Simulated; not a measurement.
`CC1=C(N)C1` + H₂ → `NC1=CC1` + CH₄ at 298.15 K and 1 bar (hydrogenolysis of a C–C bond).

Calculated with an electronic-structure code (gas phase, PBE0-D4/def2-TZVP geometries, no zero-point term in ΔE). CBS: MP2 limit from def2 TZ/QZ plus the TZ coupled-cluster correction, frozen cores. This one scheme is used for every species. Each species was taken in one conformer, which may not be the lowest.

```json
{"species": "`CC1=C(N)C1`", "CCSD(T)/CBS energy (Eh)": "-211.03675", "H − E (kJ/mol)": "287.3", "S (J/(mol·K))": "315.6"}
{"species": "H₂", "CCSD(T)/CBS energy (Eh)": "-1.17544", "H − E (kJ/mol)": "35.1", "S (J/(mol·K))": "130.4"}
{"species": "`NC1=CC1`", "CCSD(T)/CBS energy (Eh)": "-171.77017", "H − E (kJ/mol)": "208.7", "S (J/(mol·K))": "278.3"}
{"species": "CH₄", "CCSD(T)/CBS energy (Eh)": "-40.46206", "H − E (kJ/mol)": "127.4", "S (J/(mol·K))": "186.2"}
```

H − E and S are ideal-gas, rigid-rotor, harmonic terms from PBE0-D4/def2-TZVP, for one conformer and one mirror image of each species. For small species the MP2-based limit differs from directly extrapolated CCSD(T) by up to some mEh (0.8 for H₂); such offsets cancel only in part. 1 Eh = 2625.50 kJ/mol, R = 8.31446 J/(mol·K).

**Question.** By hand: ΔE, ΔH, ΔS and ΔG.

**Answer.** ΔE = (-171.77017) + (-40.46206) − (-211.03675) − (-1.17544) = -0.02004 Eh = -52.6 kJ/mol. Δ(H − E) = 208.7 + 127.4 − 287.3 − 35.1 = 13.7, so ΔH = -38.9 kJ/mol. ΔS = 278.3 + 186.2 − 315.6 − 130.4 = 18.5 J/(mol·K). ΔG = -38.9 − 298.15 × (18.5)/1000 = -44.4 kJ/mol.

**Question.** By hand: the equilibrium constant, and the temperature at which ΔG would vanish if ΔH and ΔS stayed fixed.

**Answer.** log₁₀ K = −ΔG/(RT ln 10) = 7.8. ΔH and −TΔS have one sign here, so there is no such temperature.

ΔH outweighs TΔS. A doubt of 5 kJ/mol in ΔE shifts log₁₀ K by 0.9 here. Other conformers and mirror images would add mixing entropy, several J/(mol·K) or more a flexible species. These are equilibria of isolated gas molecules and say nothing of rates. Largest T1 diagnostic: 0.011 (customary marks: 0.02 for closed shells, 0.045 for open ones).

Wall-clock times of runs on species here (2 to 12 atoms): PBE0-D4/def2-TZVP relaxation (4 runs), 0.15 to 20 s each; PBE0-D4/def2-TZVP vibrational analysis (4 runs), 0.15 s to 2.4 min each. They ran on 2 to 4 threads of Arm Neoverse V1 or Arm Neoverse V2 (where recorded). Some hosts were shared, and the program was a development build.
